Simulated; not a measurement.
Two isomers of C4H5ClO: A = `C=C1OC1(C)Cl`, B = `C=C(C)C(=O)Cl`.

Program: an electronic-structure code. Geometries: PBE0-D4/def2-TZVP. ΔE: electronic, gas phase. CCSD(T)/CBS is the MP2 limit (def2-TZVPP, def2-QZVPP) plus CCSD(T) − MP2 in def2-TZVPP, frozen cores. DFT in def2-TZVPP. B3LYP here is the variant with VWN-RPA as its local correlation; programs differ in this. One conformer a species, not always the lowest.

Q: Which isomer does CCSD(T)/CBS put lower? Give the gap. (Estimate.)

A: Computed: B, by 152.0 kJ/mol.

Q: Give E(B) − E(A) in kJ/mol with B3LYP-D4, CCSD(T)/def2-SVP, ωB97M-V, PBE-D4, r2SCAN-D4, BLYP-D4, HF/def2-TZVPP. (Best estimate.)

A: the program gave: B3LYP-D4 -158.4, CCSD(T)/def2-SVP -165.2, ωB97M-V -146.7, PBE-D4 -143.6, r2SCAN-D4 -149.5, BLYP-D4 -162.8, HF/def2-TZVPP -165.6. None reverses the order clearly.

Q: Does the order hold for the free energy at 298.15 K (harmonic terms from PBE0-D4)? (Estimate.)

A: the program gave: Yes: G(B) − G(A) = -153.6 kJ/mol, for one conformer each. Modes under 60 cm⁻¹, often nearly free rotors, make the harmonic entropy too high.

Largest T1 diagnostic: 0.014.

From r2SCAN to r2SCAN0 (25 % exact exchange), in def2-TZVPP and without D4, E(B) − E(A) moves by +3.8 kJ/mol. At CCSD(T), def2-SVP lies −13.2 kJ/mol from the extrapolated value and def2-TZVPP −1.2 kJ/mol.

Wall-clock times of runs on species here (11 atoms): BLYP-D4/def2-TZVPP single point (2 runs), 2.1 to 2.3 s each; B3LYP-D4/def2-TZVPP single point (2 runs), 4.4 to 6 s each; wB97M-V/def2-TZVPP single point (2 runs), 10 to 13 s each; CCSD(T)/def2-TZVPP single point (2 runs), 3.4 to 4.4 min each. They ran on 4 threads of Arm Neoverse V1 or Arm Neoverse V2. The hosts were shared, and the program was a development build.
